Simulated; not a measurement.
in.yaml

```yaml
crystal:
  periodic: [false, false, false]
  atoms:
    - {symbol: Al, position_ang: [0.300000, 0.000000, 2.685300]}
    - {symbol: Li, position_ang: [0.000000, 0.000000, 2.635300]}
basis:
  gaussian: {orbitals: 6-31G}
correlation: {method: fic_mrcisd_q_relaxed, electrons: valence, active_space: {window: {electrons: 4, orbitals: 3}, states: [{multiplicity: 1, weights: [0.5, 0.5]}, {multiplicity: 3, weights: [1]}]}}
scf: {lower_state_search: off}
```

```sh
$ dft run in.yaml --threads 1 --pin off --events-out ev --progress --plain --max-ram 2393MiB
```

(1) One thing in this input was set wrong on purpose, beside settings that are merely unusual. What is the gravest fault, and what does the program do?

Results:

(1) Atoms on top of each other. How the run ends: converged.
```
these checks for a lower state are left out or cut short: stability, starts, cluster_reference, orbital_swaps, neighbouring_geometries, increment
401 factors; integrals over basis functions are off by at most 4.1e-8 eV
mean field evaluation 1: about -6270.3157 eV, gradient 6.1e1 eV
mean field evaluation 2: about -6270.4500 eV, gradient 6.1e1 eV
mean field evaluation 4: about -6278.3594 eV, gradient 8.4e-1 eV
mean field evaluation 8: about -6278.3483 eV, gradient 2.2e-3 eV
a density is far from that of the atoms, so the factors are made again for it
444 factors; integrals over basis functions are off by at most 2.0e-8 eV
mean field evaluation 16: about -6278.3469 eV, gradient 1.1e0 eV
mean field evaluation 32: about -6278.3483 eV, gradient 4.1e-5 eV
mean field -6278.34830718 eV, -230.7250446715 hartree, gradient 1.3e-6 eV, S^2 0.000000; 1 other end points of the search recorded, 0 dependent functions left out
reference -6278.34830718 eV, -230.7250446715 hartree; 8, 8 occupied and 14, 14 virtual orbitals, 444 factors
state -6278.94037857 eV, -230.7468028937 hartree
state -6278.94037857 eV, -230.7468028937 hartree
contracted CI cycle   1: correlation -0.00000000 eV, -0.0000000000 hartree, residual 5.25e0 eV
contracted CI cycle   2: correlation -0.62354545 eV, -0.0229148728 hartree, residual 1.11e0 eV
contracted CI cycle   3: correlation -0.65288002 eV, -0.0239928983 hartree, residual 2.07e-1 eV
contracted CI cycle   4: correlation -0.65389098 eV, -0.0240300503 hartree, residual 5.60e-2 eV
contracted CI cycle   5: correlation -0.65396491 eV, -0.0240327672 hartree, residual 1.71e-2 eV
contracted CI cycle   6: correlation -0.65397229 eV, -0.0240330384 hartree, residual 4.54e-3 eV
contracted CI cycle   7: correlation -0.65397275 eV, -0.0240330551 hartree, residual 1.24e-3 eV
contracted CI cycle   8: correlation -0.65397278 eV, -0.0240330564 hartree, residual 3.27e-4 eV
contracted CI cycle   1: correlation 0.00000000 eV, 0.0000000000 hartree, residual 5.25e0 eV
contracted CI cycle   2: correlation -0.62354545 eV, -0.0229148728 hartree, residual 1.11e0 eV
contracted CI cycle   3: correlation -0.65288002 eV, -0.0239928983 hartree, residual 2.07e-1 eV
contracted CI cycle   4: correlation -0.65389098 eV, -0.0240300503 hartree, residual 5.60e-2 eV
contracted CI cycle   5: correlation -0.65396491 eV, -0.0240327672 hartree, residual 1.71e-2 eV
contracted CI cycle   6: correlation -0.65397229 eV, -0.0240330384 hartree, residual 4.54e-3 eV
contracted CI cycle   7: correlation -0.65397275 eV, -0.0240330551 hartree, residual 1.24e-3 eV
contracted CI cycle   8: correlation -0.65397278 eV, -0.0240330564 hartree, residual 3.27e-4 eV
state -6278.94037857 eV, -230.7468028937 hartree; corrected -6279.60945034 eV, -230.7713908278 hartree
state -6278.94037857 eV, -230.7468028937 hartree; corrected -6279.60945034 eV, -230.7713908278 hartree
state -6280.14448740 eV, -230.7910530773 hartree
contracted CI cycle   1: correlation 0.00000000 eV, 0.0000000000 hartree, residual 5.55e0 eV
contracted CI cycle   2: correlation -0.73550959 eV, -0.0270294788 hartree, residual 1.07e0 eV
contracted CI cycle   3: correlation -0.76429486 eV, -0.0280873179 hartree, residual 2.36e-1 eV
contracted CI cycle   4: correlation -0.76554837 eV, -0.0281333837 hartree, residual 5.97e-2 eV
contracted CI cycle   5: correlation -0.76563616 eV, -0.0281366100 hartree, residual 1.76e-2 eV
contracted CI cycle   6: correlation -0.76564338 eV, -0.0281368753 hartree, residual 4.88e-3 eV
contracted CI cycle   7: correlation -0.76564392 eV, -0.0281368952 hartree, residual 1.34e-3 eV
contracted CI cycle   8: correlation -0.76564397 eV, -0.0281368969 hartree, residual 4.30e-4 eV
state -6280.14448740 eV, -230.7910530773 hartree; corrected -6280.93170595 eV, -230.8199828251 hartree
WARN: 1 active orbitals are nearly empty or full. The corrections depend on them more than the energy does, and are more stable in an active space without them
Total energy: -6280.27057814 eV, -230.7956868265 hartree
Checks for a lower state left out: stability, starts, cluster_reference, orbital_swaps, neighbouring_geometries, increment
```
The total printed last is the weighted mean of the 3 states, 0.661 eV above the lowest of them, and is no single state's energy.

Run time: the calculation behind this (2 atoms in its input) needed 0.81 s (wall time) on one thread of Intel Xeon at 2.8 GHz. The host was shared, and the program was a development build.
